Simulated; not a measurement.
`C=C=CCF` + H₂O → `C=C=CO` + `CF` at 700 K and 1 bar (formal hydrolysis of a C–C bond).

Program: an electronic-structure code. Geometries: PBE0-D4/def2-TZVP. ΔE: electronic, gas phase. CCSD(T)/CBS adds triple-zeta CCSD(T) − MP2 to the extrapolated MP2 energy (def2 sets, frozen cores). This one scheme is used for every species. Each species was taken in one conformer, which may not be the lowest.

```
  species  CCSD(T)/CBS energy (Eh)  H − E (kJ/mol)  S (J/(mol·K))
`C=C=CCF`               -254.93631           268.4          409.6
      H₂O                -76.37941            80.5          218.4
 `C=C=CO`               -191.65809           214.7          362.1
     `CF`               -139.63461           133.6          263.9
```

H − E and S are ideal-gas, rigid-rotor, harmonic terms from PBE0-D4/def2-TZVP, for one conformer and one mirror image of each species. 1 Eh = 2625.50 kJ/mol, R = 8.31446 J/(mol·K).

**Question.** By hand: ΔE, ΔH, ΔS and ΔG.

**Answer.** ΔE = (-191.65809) + (-139.63461) − (-254.93631) − (-76.37941) = 0.02302 Eh = 60.4 kJ/mol. Δ(H − E) = 214.7 + 133.6 − 268.4 − 80.5 = -0.6, so ΔH = 59.8 kJ/mol. ΔS = 362.1 + 263.9 − 409.6 − 218.4 = -2.0 J/(mol·K). ΔG = 59.8 − 700 × (-2.0)/1000 = 61.2 kJ/mol.

**Question.** By hand: the equilibrium constant, and the temperature at which ΔG would vanish if ΔH and ΔS stayed fixed.

**Answer.** log₁₀ K = −ΔG/(RT ln 10) = -4.6. ΔH and −TΔS have one sign here, so there is no such temperature. One of them is within its doubt of zero, so this could turn.

The number of gas molecules stays the same, so ΔS is small and ΔH decides. A doubt of 5 kJ/mol in ΔE shifts log₁₀ K by 0.4 here. Other conformers and mirror images would add mixing entropy, several J/(mol·K) or more a flexible species. These are equilibria of isolated gas molecules and say nothing of rates. Largest T1 diagnostic: 0.013 (customary marks: 0.02 for closed shells, 0.045 for open ones).

Wall-clock times of runs on species here (3 to 10 atoms): PBE0-D4/def2-TZVP relaxation (4 runs), 0.8 to 32 s each; PBE0-D4/def2-TZVP vibrational analysis (4 runs), 0.8 s to 1.7 min each. They ran on 2 to 4 threads of Arm Neoverse V1 (where recorded). Some hosts were shared with other jobs. The program was a development build.
